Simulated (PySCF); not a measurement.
**Structure elucidation problem**

The spectra below were simulated for a compound C5H10O.

¹H NMR (400 MHz, computed): δ 2.43 (q, 4H), 1.00 (t, 6H).

¹³C{¹H} NMR (computed): δ 218.4 (C), 39.1 (CH2), 9.6 (CH3).

Theoretical values (PySCF 2.14.0 with density-fitted response routines): geometry from PBE0-D3(BJ)/def2-TZVP, B97-2/pcSseg-2 with gauge-including orbitals. Averaged over atoms made equivalent by symmetry, fast rotation or ring inversion, in vacuum, non-relativistic, one computed conformer.

Shifts are taken against calculated references (same method and geometry level): ¹H (σ = 31.64 ppm) and ¹³C (σ = 185.38 ppm) vs TMS.

Choose the structure that fits.
A. C=CCOCC
B. C=COC(C)C
C. CC(C)(C)C=O
D. CC(=O)C(C)C
E. CCC(=O)CC
F. C1CCOCC1

Answers

E. 

- The formula gives 1 degree of unsaturation (no ring in the answer).
- 3 carbon signals for 5 carbons: some carbons are equivalent by symmetry or fast rotation.
- Carbon types of the structure: 1 × C, 2 × CH2, 2 × CH3, which accounts for all hydrogens.
- δC 218.4: ketone carbonyl carbon; low-lying n→π* states of the double bond to the heteroatom give a large paramagnetic term (-290 ppm).
- δC 39.1: sp3 CH2 α to a carbonyl; α to the electron-withdrawing carbonyl group.
- δC 9.6: methyl carbon; a saturated carbon with 1 carbon neighbour and no heteroatom attached.
- δH 2.43: hydrogen on an sp3 CH2 α to a carbonyl; α to C=O.
- δH 1.00: hydrogen on a methyl carbon.

The others: CC(C)(C)C=O has carbons computed at 212.6, 46.5, 25.1, with a different DEPT pattern; C1CCOCC1 would give 3 signals for carbon-bound and other non-exchanging H, not 2; C=CCOCC would give 5 carbon signals, not 3; CC(=O)C(C)C would give 4 carbon signals, not 3; C=COC(C)C would give 4 carbon signals, not 3.

Shifts are as computed. Against solution values, carbons near 30 ppm lie about +3 ppm off and those near 130 ppm about +7 ppm. Of 1211 compounds with measured shifts, 218 miss one by over three times the rms of a fit or turn the order of signals round; such compounds aren't used in these exercises. No couplings were computed; multiplicities are counted from neighbouring protons, with m where these are inequivalent, close in shift, in a saturated or five-membered ring or joined by F or P, and br s for small geminal =CH2 splittings.

Cost: 6 timed runs behind this (B97-2/pcSseg-2 NMR shielding; inputs of 16 atoms) needed 54 to 63 s of wall time each (median 60 s), on one thread of various Arm Neoverse and Intel Xeon processors. The hosts were shared with other jobs, which can slow a run.
